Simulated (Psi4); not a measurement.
# CH2BCl (SMILES B[C]Cl) at U-wB97M-V/aug-cc-pVDZ

Aim: the vertical ionisation energy of CH2BCl at U-wB97M-V/aug-cc-pVDZ, from 2 runs. 

Program for the calculation: Psi4 1.11.

1 further run of the same task is left out (set aside as unsound or not needed).

## 1. The system as given

CH2BCl has 5 atoms, charge 0, and is taken as a triplet. As SMILES, `B[C]Cl`. Geometry: relaxed at GFN2-xTB.

Bond lengths: B1–C2 1.474 Å, C2–Cl3 1.628 Å, B1–H4 1.177 Å, B1–H5 1.169 Å. Angles: B1–C2–Cl3 141.8°, C2–B1–H4 120.1°, C2–B1–H5 119.8°, H4–B1–H5 120.1°.

## 2. A single-point energy at U-wB97M-V/aug-cc-pVDZ

The input, job.inp:

```
memory 1600 mb

molecule mol {
  0 3
  B      0.414180     0.139370    -0.472520
  C     -0.487440     0.280880     0.684730
  Cl    -1.470630    -0.583120     1.652980
  H      0.575730    -0.915570    -0.969770
  H      0.968160     1.078440    -0.895430
  symmetry c1
}

set basis aug-cc-pVDZ
set reference uks
set puream true
set e_convergence 1e-09
set d_convergence 1e-08
set scf_type pk
set dft_radial_points 99
set dft_spherical_points 590
set maxiter 200

e = energy("wb97m-v")
print_variables()
```

Started as:

```console
psi4 job.inp job.out -n 1
```

job.out:

```text
[...]
  Running in c1 symmetry.
[...]
  Nuclear repulsion =   71.802307569803247
[...]
  Multiplicity = 3
[...]
  Nalpha       = 16
  Nbeta        = 14
[...]
    Number of basis functions: 91
[...]
   @UKS iter   1:  -523.99566282425405   -4.06708e-01   5.25858e-03 DIIS/ADIIS
[...]
   @UKS iter  13:  -524.17219198893486   -8.18545e-12   8.10766e-09 DIIS
[...]
   @S^2 Observed:                2.005377610E+00
[...]
    Orbital Energies [Eh]
    ---------------------
    Alpha Occupied:
       1A   -101.944776     2A    -10.444621     3A     -9.709110
       4A     -7.412477     5A     -7.406734     6A     -7.405405
       7A     -6.919111     8A     -1.055815     9A     -0.785444
      10A     -0.632558    11A     -0.532990    12A     -0.525055
      13A     -0.517654    14A     -0.452936    15A     -0.351382
      16A     -0.326694
    Alpha Virtual:
      17A      0.027021    18A      0.028396    19A      0.034071
      20A      0.042014    21A      0.062552    22A      0.081764
      23A      0.082962    24A      0.091687    25A      0.113953
[...]
  @UKS Final Energy:  -524.17219198893486
   => Energetics <=
    Nuclear Repulsion Energy =             71.8023075698032471
    One-Electron Energy =                -861.9964329715346594
    Two-Electron Energy =                 294.7604777676445451
    DFT Exchange-Correlation Energy =     -28.8619648864149632
    Empirical Dispersion Energy =           0.0000000000000000
    VV10 Nonlocal Energy =                  0.1234205315668687
    Total Energy =                       -524.1721919889348555
[...]
 Multipole Moments:
 ------------------------------------------------------------------------------------
     Multipole            Electronic (a.u.)      Nuclear  (a.u.)        Total (a.u.)
 ------------------------------------------------------------------------------------
 L = 1.  Multiply by 2.5417464519 to convert [e a0] to [Debye]
 Dipole X            :         -2.5887926            2.4036172           -0.1851754
 Dipole Y            :         -0.7151437            0.5550762           -0.1600674
 Dipole Z            :          3.0004765           -2.8168870            0.1835895
 Magnitude           :                                                    0.3059683
[...]
```

It took 2.6 min on 1 thread of Intel Xeon Platinum 8259CL at 2.50GHz (Skylake/Cascade Lake), shared host; peak memory 1.1 GiB.

## 3. The doublet cation, same level

The input, input.inp:

```
memory 1600 MB

molecule molecule1 {
  1 2
  B      0.414180     0.139370    -0.472520
  C     -0.487440     0.280880     0.684730
  Cl    -1.470630    -0.583120     1.652980
  H      0.575730    -0.915570    -0.969770
  H      0.968160     1.078440    -0.895430
  units angstrom
  symmetry c1
}

set basis aug-cc-pVDZ
set reference uks
set puream true
set e_convergence 1e-09
set d_convergence 1e-08
set scf_type pk
set dft_radial_points 99
set dft_spherical_points 590
set maxiter 200

E, wfn = energy("wb97m-v", return_wfn=True)
```

Started as:

```console
psi4 -i input.inp -o input.out -n 1
```

input.out:

```text
[...]
  Running in c1 symmetry.
[...]
  Nuclear repulsion =   71.802307569803247
[...]
  Multiplicity = 2
[...]
  Nalpha       = 15
  Nbeta        = 14
[...]
    Number of basis functions: 91
[...]
   @UKS iter   1:  -523.68118414257879   -9.22289e-02   4.69308e-03 DIIS/ADIIS
[...]
   @UKS iter  20:  -523.83706941613991   -7.50333e-12   4.14553e-09 DIIS
[...]
   @S^2 Observed:                7.562753487E-01
[...]
    Orbital Energies [Eh]
    ---------------------
    Alpha Occupied:
       1A   -102.239285     2A    -10.784608     3A     -9.999479
       4A     -7.703364     5A     -7.696411     6A     -7.695971
       7A     -7.181891     8A     -1.331754     9A     -1.056985
      10A     -0.894443    11A     -0.792470    12A     -0.784665
      13A     -0.759238    14A     -0.684407    15A     -0.621368
    Alpha Virtual:
      16A     -0.341758    17A     -0.173134    18A     -0.131692
      19A     -0.122336    20A     -0.090254    21A     -0.080558
      22A     -0.076695    23A     -0.050783    24A     -0.046688
      25A     -0.036491    26A     -0.031717    27A     -0.013234
[...]
  @UKS Final Energy:  -523.83706941613991
   => Energetics <=
    Nuclear Repulsion Energy =             71.8023075698032471
    One-Electron Energy =                -853.6568116896121410
    Two-Electron Energy =                 286.5671771498254543
    DFT Exchange-Correlation Energy =     -28.6703686675701377
    Empirical Dispersion Energy =           0.0000000000000000
    VV10 Nonlocal Energy =                  0.1206262214137017
    Total Energy =                       -523.8370694161399115
[...]
 Multipole Moments:
 ------------------------------------------------------------------------------------
     Multipole            Electronic (a.u.)      Nuclear  (a.u.)        Total (a.u.)
 ------------------------------------------------------------------------------------
 L = 1.  Multiply by 2.5417464519 to convert [e a0] to [Debye]
 Dipole X            :         -1.9466496            2.4036172            0.4569676
 Dipole Y            :         -0.3683141            0.5550762            0.1867621
 Dipole Z            :          2.3038514           -2.8168870           -0.5130356
 Magnitude           :                                                    0.7119726
[...]
```

Run time: 3.7 min. Hardware: 1 thread of Intel Xeon Platinum 8259CL at 2.50GHz (Skylake/Cascade Lake), shared host; peak memory 1.1 GiB.

## 4. What came out

Level: U-wB97M-V/aug-cc-pVDZ.

```
                                          quantity          value
                      triplet CH2BCl: total energy  -524.17219 Eh
                     triplet CH2BCl: dipole moment         0.78 D
triplet CH2BCl: HOMO energy (highest over α and β)       -8.89 eV
 triplet CH2BCl: LUMO energy (lowest over α and β)       -1.68 eV
                              triplet CH2BCl: ⟨S²⟩          2.005
                      doublet cation: total energy  -523.83707 Eh
doublet cation: HOMO energy (highest over α and β)      -16.91 eV
 doublet cation: LUMO energy (lowest over α and β)       -9.30 eV
                              doublet cation: ⟨S²⟩          0.756
vertical ionisation energy (to the doublet cation)       9.119 eV
```

**Reading.** The vertical ionisation energy comes to 9.12 eV (210 kcal/mol).
